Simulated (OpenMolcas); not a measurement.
# A workflow on HF (hydrogen fluoride)

We compute a series of 9 runs (HF/3-21G, CASSCF(8,5)/3-21G, CASPT2(8,5)/3-21G, CASPT2[IPEA 0](8,5)/3-21G, SC-NEVPT2(8,5)/3-21G, PC-NEVPT2(8,5)/3-21G, MC-PDFT[tPBE](8,5)/3-21G, MRCI(8,5)/3-21G, and more) of HF (hydrogen fluoride). 

The results are computed with OpenMolcas 26.06.

1 further run of the same task is left out (set aside as unsound or not needed).

## Step 1: The system as given

HF: 2 atoms, total charge 0, spin state singlet. As SMILES, `F`. The F1–H2 distance was set to 1.150 Å, away from the relaxed value.

Bond lengths: F1–H2 1.150 Å.

## Step 2: The energy at HF/3-21G (run 1)

File input.xyz:

```xyz
2

F     -0.585041     0.216915    -0.294621
H      0.390000    -0.144600     0.196400
```

File step1.inp:

```
&GATEWAY
 BasLib=$CurrDir
 Coord=input.xyz
 Basis=3-21G
 Group=NoSym

&SEWARD

&SCF
 PrOrbitals=1 1
```

The basis set 3-21G is read from a file made from the Basis Set Exchange's data (not shown).

Launch:

```
$ export MOLCAS_MEM=1860
$ pymolcas step1.inp > step1.log
```

Log:

```text
--- Start Module: gateway ---
[...]
--- Stop Module: gateway /rc=_RC_ALL_IS_WELL_ ---
--- Start Module: seward ---
[...]
      Basis functions           11
--- Stop Module: seward /rc=_RC_ALL_IS_WELL_ ---
--- Start Module: scf ---
[...]
       Convergence after   9 Iterations
[...]
::    Total SCF energy                                -99.4287813382
[...]
      Total spin, S                                     0.0000000000
[...]
      Total electronic charge=   10.000000
      Total            charge=   -0.000000
[...]
      Dipole Moment (debye):
      Origin of the operator (angstrom)=   -0.5359    0.1987   -0.2699
                   X=  1.9496E+00               Y= -7.2285E-01               Z=  9.8180E-01           Total=  2.2994E+00
      Quadrupole Moment (debye*angstrom):
[...]
--- Stop Module: scf /rc=_RC_ALL_IS_WELL_ ---
[...]
```

Wall time 1.2 s (1 thread of Arm Neoverse V2, shared host); peak memory 0.37 GiB.

## Step 3: A single-point energy at CASSCF(8,5)/3-21G (run 2)

input.xyz is that of step 2.

File step2.inp:

```
&GATEWAY
 BasLib = $CurrDir
 Coord = input.xyz
 Basis = 3-21G
 Group = NoSym

&SEWARD

&RASSCF
 FileOrb = $CurrDir/step1.ScfOrb
 Spin = 1
 Nactel = 8 0 0
 Inactive = 1
 Ras2 = 5
 OrbListing = Nothing
 OrbAppear = Compact
```

The basis set 3-21G is read from a file made from the Basis Set Exchange's data (not shown).

Launch:

```
$ export MOLCAS_MEM=1860
$ pymolcas step2.inp > step2.log
```

Log:

```text
--- Start Module: gateway ---
[...]
--- Stop Module: gateway /rc=_RC_ALL_IS_WELL_ ---
--- Start Module: seward ---
[...]
      Basis functions           11
--- Stop Module: seward /rc=_RC_ALL_IS_WELL_ ---
--- Start Module: rasscf ---
[...]
      Number of active orbitals                  5
[...]
      Spin quantum number                      0.0
[...]
      Active orbitals                            5
[...]
      Number of CSFs                            15
[...]
      Number of root(s) required                 1
[...]
      Convergence after  9 iterations
[...]
      printout of CI-coefficients larger than  0.05 for root  1
      energy=     -99.468294
      conf/sym  11111     Coeff  Weight
             1  22220  -0.98514 0.97050
            13  20222   0.17018 0.02896
      Natural orbitals and occupation numbers for root  1
      sym 1:   1.999583   1.942076   1.999666   1.999666   0.059009
      ************************************************************************************************************************
      *                                                    Final results                                                     *
[...]
::    RASSCF root number  1 Total energy:    -99.46829379
[...]
      Total electronic charge=   10.000000
      Total            charge=   -0.000000
[...]
      Dipole Moment (debye):
      Origin of the operator (angstrom)=   -0.5359    0.1987   -0.2699
                   X=  1.5884E+00               Y= -5.8894E-01               Z=  7.9992E-01           Total=  1.8735E+00
      Quadrupole Moment (debye*angstrom):
[...]
--- Stop Module: rasscf /rc=_RC_ALL_IS_WELL_ ---
[...]
```

It took 1.3 s on 1 thread of Arm Neoverse V2, shared host; peak memory 0.37 GiB.

Run 3 isn't shown in full; the table further down has it.

## Step 4: A single-point energy at CASPT2[IPEA 0](8,5)/3-21G (run 4)

input.xyz is that of step 3.

File step4.inp:

```
* FH CASPT2
>>> EXPORT MOLCAS_PRINT=2
&GATEWAY
BasLib
$CurrDir
Coord
input.xyz
Basis
3-21G
Group
NoSym
&SEWARD
&RASSCF
FileOrb
$CurrDir/step2.RasOrb
Spin
1
Nactel
8 0 0
Inactive
1
Ras2
5
OrbListing
Nothing
OrbAppear
Compact
&CASPT2
IPEA
0
Imaginary
0.1
Frozen
1
```

The basis set 3-21G is read from a file made from the Basis Set Exchange's data (not shown).

Launch:

```
$ export MOLCAS_MEM=1860
$ pymolcas step4.inp > step4.log
```

Log:

```text
--- Start Module: gateway ---
[...]
--- Stop Module: gateway /rc=_RC_ALL_IS_WELL_ ---
[...]
      Basis functions           11
[...]
--- Start Module: rasscf ---
[...]
      Number of active orbitals                  5
[...]
      Spin quantum number                      0.0
[...]
      Active orbitals                            5
[...]
      Number of CSFs                            15
[...]
      Number of root(s) required                 1
[...]
      Convergence after  4 iterations
[...]
      printout of CI-coefficients larger than  0.05 for root  1
      energy=     -99.468294
      conf/sym  11111     Coeff  Weight
             1  22220  -0.98514 0.97050
            13  20222   0.17018 0.02896
      Natural orbitals and occupation numbers for root  1
      sym 1:   1.999583   1.942076   1.999666   1.999666   0.059009
      ************************************************************************************************************************
      *                                                    Final results                                                     *
[...]
::    RASSCF root number  1 Total energy:    -99.46829379
[...]
      Total electronic charge=   10.000000
      Total            charge=   -0.000000
[...]
      Dipole Moment (debye):
      Origin of the operator (angstrom)=   -0.5359    0.1987   -0.2699
                   X=  1.5884E+00               Y= -5.8894E-01               Z=  7.9992E-01           Total=  1.8735E+00
      Quadrupole Moment (debye*angstrom):
[...]
--- Stop Module: rasscf /rc=_RC_ALL_IS_WELL_ ---
--- Start Module: caspt2 ---
[...]
 ###    WARNING: User changed nr of frozen orbitals.                         ###
 ###############################################################################
[...]
      E2 (Variational):          -0.0948404211
      Total energy:             -99.5631342131
[...]
      Reference weight:           0.98376
[...]
::    CASPT2 Root  1     Total energy:    -99.56313421
[...]
--- Stop Module: caspt2 /rc=_RC_ALL_IS_WELL_ ---
[...]
```

It took 1.3 s on 1 thread of Arm Neoverse V2, shared host; peak memory 0.37 GiB.

Runs 5 to 8 aren't shown in full; the table further down has their settings and results.

## Step 5: A single-point energy at MRACPF(8,5)/3-21G (run 9)

input.xyz is that of step 4.

File step9.inp:

```
* FH MR-ACPF

&GATEWAY
 BASLIB=$CurrDir
 COORD=input.xyz
 BASIS=3-21G
 GROUP=NoSym

&SEWARD

&RASSCF
 FILEORB=$CurrDir/step2.RasOrb
 SPIN=1
 NACTEL=8 0 0
 INACTIVE=1
 RAS2=5
 ORBLISTING=Nothing
 ORBAPPEAR=Compact

&MOTRA
 LUMORB
 FROZEN=1

&GUGA
 ELECTRONS=8
 SPIN=1
 INACTIVE=0
 ACTIVE=5
 CIALL=1

&MRCI
 ACPF
```

The basis set 3-21G is read from a file made from the Basis Set Exchange's data (not shown).

Launch:

```
$ export MOLCAS_MEM=1860
$ pymolcas step9.inp > step9.log
```

Log:

```text
--- Start Module: gateway ---
[...]
--- Stop Module: gateway /rc=_RC_ALL_IS_WELL_ ---
[...]
      Basis functions           11
[...]
      Number of active orbitals                  5
[...]
      Spin quantum number                      0.0
[...]
      Active orbitals                            5
[...]
      Number of CSFs                            15
[...]
      Number of root(s) required                 1
[...]
      Convergence after  4 iterations
[...]
      printout of CI-coefficients larger than  0.05 for root  1
      energy=     -99.468294
      conf/sym  11111     Coeff  Weight
             1  22220  -0.98514 0.97050
            13  20222   0.17018 0.02896
      Natural orbitals and occupation numbers for root  1
      sym 1:   1.999583   1.942076   1.999666   1.999666   0.059009
      ************************************************************************************************************************
      *                                                    Final results                                                     *
[...]
::    RASSCF root number  1 Total energy:    -99.46829379
[...]
      Dipole Moment (debye):
      Origin of the operator (angstrom)=   -0.5359    0.1987   -0.2699
                   X=  1.5884E+00               Y= -5.8894E-01               Z=  7.9992E-01           Total=  1.8735E+00
      Quadrupole Moment (debye*angstrom):
[...]
      *** WARNING: Default frozen orbitals is overwritten by user input.
      *** Default values:   1
[...]
--- Start Module: guga ---
[...]
--- Stop Module: guga /rc=_RC_ALL_IS_WELL_ ---
--- Start Module: mrci ---
[...]
       USE THE DEFAULT ACPF G-VALUE GFAC=  0.25000000000000000
[...]
    MR ACPF CALCULATION.
[...]
            REFERENCE CI ENERGY:   -99.46829379
[...]
        ACPF CORRELATION ENERGY:    -0.09703004
                    ACPF ENERGY:   -99.56532383
[...]
      Total electronic charge=   10.000000
      Total            charge=   -0.000000
[...]
  ACPF State   1     Total energy:    -99.56532383
[...]
--- Stop Module: mrci /rc=_RC_ALL_IS_WELL_ ---
[...]
```

Run time: 1.4 s. Hardware: 1 thread of Arm Neoverse V2, shared host; peak memory 0.37 GiB.

## Step 6: Overview of the runs

```csv
run,level,active rule,inactive,energy (Eh),dipole moment (D) of the reference,wall time
1,HF/3-21G,–,–,-99.428781,2.30,1.2 s
2,"CASSCF(8,5)/3-21G",full valence,1,-99.468294,1.87,1.3 s
3,"CASPT2(8,5)/3-21G",full valence,1,-99.562597,1.87,1.3 s
4,"CASPT2[IPEA 0](8,5)/3-21G",full valence,1,-99.563134,1.87,1.3 s
5,"SC-NEVPT2(8,5)/3-21G",full valence,1,-99.556598,1.87,1.4 s
6,"PC-NEVPT2(8,5)/3-21G",full valence,1,-99.557451,1.87,1.4 s
7,"MC-PDFT[tPBE](8,5)/3-21G",full valence,1,-99.738994,1.87,1.4 s
8,"MRCI(8,5)/3-21G",full valence,1,-99.564094,1.87,1.4 s
9,"MRACPF(8,5)/3-21G",full valence,1,-99.565324,1.87,1.4 s
```

## Step 7: What came out

| quantity | value |
| --- | --- |
| run 9, MRACPF(8,5)/3-21G: total energy | -99.56532 Eh |
| run 9, MRACPF(8,5)/3-21G: dipole moment (CASSCF density) | 1.87 D |

**Reading.** Below the HF energy at the same shape and in the same basis (3-21G): CASSCF(8,5) -39.5 mEh; CASPT2(8,5) -133.8 mEh; CASPT2[IPEA 0](8,5) -134.4 mEh; SC-NEVPT2(8,5) -127.8 mEh; PC-NEVPT2(8,5) -128.7 mEh; MRCI(8,5) -135.3 mEh. Active-space methods hold only the correlation inside their space unless a perturbation or CI step follows. All runs together took 12 s, the longest 1.4 s.
